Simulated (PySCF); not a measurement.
**HF/6-31G run of [C5H3]+ (SMILES C#C[c+]1cc1)**

What is the vertical ionisation energy of [C5H3]+ at HF/6-31G? The job is set up through a Python script.

The calculation is run with PySCF 2.14.0.

## (1) The structure to begin with

[C5H3]+: 8 atoms, total charge +1, spin state singlet. As SMILES, `C#C[c+]1cc1`. The coordinates come from a GFN2-xTB relaxation.

Bond lengths: C1–C2 1.211 Å, C2–C3 1.358 Å, C3–C4 1.400 Å, C3–C5 1.400 Å, C4–C5 1.359 Å, C1–H6 1.057 Å, C4–H7 1.069 Å, C5–H8 1.070 Å. Some angles: C1–C2–C3 179.6°, C2–C3–C4 150.9°, C2–C3–C5 151.0°, C4–C3–C5 58.1°, C3–C4–C5 60.9°, C3–C5–C4 61.0°, C2–C1–H6 179.5°, C3–C4–H7 148.3°, C5–C4–H7 150.7°, C3–C5–H8 148.4°.

## (2) The energy at HF/6-31G

File start.xyz:

```xyz
8
C5H3
C     -0.862560     1.875480     1.159810
C     -0.425870     0.914430     0.566020
C      0.071760    -0.159740    -0.099560
C      1.146870    -0.968630    -0.486750
C     -0.105080    -1.287640    -0.909580
H     -1.252070     2.710290     1.679100
H      2.198040    -1.162780    -0.452860
H     -0.771090    -1.921400    -1.456180
```

File calc.py:

```python
from pyscf import gto

mol = gto.M(
    atom='start.xyz',
    basis='6-31g',
    max_memory=1860,
    verbose=3,
    charge=1,
    spin=0,
)

calc0 = mol.RHF()
calc0.conv_tol = 1e-10
calc0.kernel()
if not calc0.converged:
    calc0 = calc0.newton().run(calc0.mo_coeff, calc0.mo_occ)

energy = calc0.e_tot
print('E = %.10f Eh' % energy)
```

Command:

```
OMP_NUM_THREADS=1 python calc.py
```

Standard output:

```text
converged SCF energy = -190.595497039445
E = -190.5954970394 Eh
```

It took 1 s on 1 thread of Arm Neoverse V1, shared host; peak memory 0.12 GiB.

## (3) Doublet [C5H3]2+

File mol.xyz:

```xyz
8

C     -0.862560     1.875480     1.159810
C     -0.425870     0.914430     0.566020
C      0.071760    -0.159740    -0.099560
C      1.146870    -0.968630    -0.486750
C     -0.105080    -1.287640    -0.909580
H     -1.252070     2.710290     1.679100
H      2.198040    -1.162780    -0.452860
H     -0.771090    -1.921400    -1.456180
```

File calc.py:

```python
from pyscf import gto

mol = gto.M(
    atom='mol.xyz',
    charge=2,
    basis='6-31g',
    verbose=3,
    max_memory=1860,
    spin=1,
)

mf = mol.UHF()
mf.conv_tol = 1e-10
mf.kernel()
if not mf.converged:
    mf = mf.newton().run(mf.mo_coeff, mf.mo_occ)

e_tot = mf.e_tot
print('Final energy', e_tot)
```

Command:

```
OMP_NUM_THREADS=1 python calc.py
```

Standard output:

```text
converged SCF energy = -190.046910332398  <S^2> = 0.76407513  2S+1 = 2.014026
Final energy -190.04691033239777
```

Wall time 1.2 s (1 thread of Arm Neoverse V1, shared host); peak memory 0.12 GiB.

## (4) Outcome

Level: HF/6-31G.

```
                                            quantity          value
                       singlet [C5H3]+: total energy  -190.59550 Eh
                        singlet [C5H3]+: HOMO energy      -16.36 eV
                        singlet [C5H3]+: LUMO energy       -3.96 eV
                      singlet [C5H3]+: HOMO–LUMO gap       12.40 eV
                      doublet [C5H3]2+: total energy  -190.04691 Eh
doublet [C5H3]2+: HOMO energy (highest over α and β)      -24.05 eV
 doublet [C5H3]2+: LUMO energy (lowest over α and β)      -13.59 eV
                              doublet [C5H3]2+: ⟨S²⟩          0.764
vertical ionisation energy (to the doublet dication)      14.928 eV
```

In words: The vertical ionisation energy comes to 14.93 eV (344 kcal/mol). The negative HOMO energy of the first species, 16.36 eV, lies 1.43 eV above that difference. Mulliken charges (singlet [C5H3]+) run from -0.31 on C2 to +0.47 on H6; they depend strongly on the basis.
